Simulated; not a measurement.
**Molecular dynamics of C3H2O**

The input (input.yaml):

```yaml
crystal:
  periodic: [false, false, false]
  atoms:
    - { symbol: C, position_ang: [-0.406062, 0.984561, -0.071771] }
    - { symbol: C, position_ang: [0.079115, -0.200469, 0.308277] }
    - { symbol: C, position_ang: [0.577993, -1.387566, 0.098548] }
    - { symbol: O, position_ang: [1.033645, -2.4804, 0.087455] }
    - { symbol: H, position_ang: [-0.505818, 1.280057, -1.136156] }
    - { symbol: H, position_ang: [-0.736672, 1.739716, 0.667346] }
basis:
  gaussian: { orbitals: def2-SVP }
hamiltonian:
  xc: pbe
  dispersion: d4
md:
  timestep: 2.0
  n_steps: 120
  ensemble: nvt_langevin
  temperature: 500.0
  initial_velocities: maxwell_boltzmann
  seed: 455847
  friction: 0.01
```

Launched with:

```bash
$ dft run input.yaml --threads 1 --pin off --max-ram 2048MiB --backend cpu --events-out ev --progress --plain --runs-dir out
```

It starts from a relaxed structure.

Output, in part (step lines, the closing report, with atoms numbered from 0):

```
md step     0: t =     0.00 fs  T =   416.7 K  F+E_penalty+E_count = -5178.38194685 eV  E_kin = 0.323150 eV  (27 SCF iters)
[... lines left out ...]
Total energy: -5178.21607864 eV, -190.2959309690 hartree
Atom 0 at    -0.637847     0.044528    -0.109274 Å, force    -0.601815     2.097475     0.725382 eV/Å
Atom 1 at     0.244024    -0.886605     0.106781 Å, force    -0.432167     1.245796     0.212078 eV/Å
Atom 2 at     0.867506    -1.970832     0.112103 Å, force     1.485658    -3.093316     0.000916 eV/Å
Atom 3 at     1.425927    -3.014527     0.195163 Å, force     0.294420    -0.053590     0.020064 eV/Å
Atom 4 at    -1.315282     0.025866    -0.965271 Å, force    -0.447967     0.132259    -0.360144 eV/Å
Atom 5 at    -0.675676     0.922151     0.602468 Å, force    -0.298130    -0.328624    -0.598296 eV/Å
Dipole moment:    -0.306896     0.391174    -0.097954 e Å
```

The steps, from the saved trajectory:

```csv
time (fs),T (K),potential energy less start (eV)
0.0,417,0.000
8.0,190,0.246
16.0,298,0.156
24.0,226,0.185
32.0,319,0.135
40.0,307,0.220
48.0,339,0.206
56.0,449,0.186
64.0,511,0.195
72.0,717,0.112
80.0,427,0.351
88.0,645,0.131
96.0,491,0.175
104.0,519,0.111
112.0,388,0.115
120.0,304,0.113
128.0,210,0.121
136.0,255,0.112
144.0,221,0.083
152.0,162,0.137
160.0,227,0.060
168.0,193,0.118
176.0,299,0.102
184.0,294,0.179
192.0,458,0.081
200.0,275,0.206
208.0,363,0.200
216.0,399,0.178
224.0,253,0.255
232.0,261,0.271
240.0,387,0.166
```

The run went to its last step. The mean temperature of the second half is 45 % below the set value. A step of 2 fs is long for free X–H stretches (periods near 10 fs) and can bias their spread and the temperature. A run of 0.24 ps of so small a system gives no equilibrium averages.

The same pairs are bonded in the first frame and the last. Pairs count as bonded within 1.25 times the sum of covalent radii (0.12 Å more for H–H).

Last frame:

```xyz
6
Properties=species:S:1:pos:R:3
C -0.638 0.044 -0.109
C 0.244 -0.887 0.107
C 0.868 -1.971 0.112
O 1.426 -3.014 0.195
H -1.315 0.026 -0.965
H -0.676 0.922 0.603
```

Run time: 110 s on 1 CPU thread of a shared host.
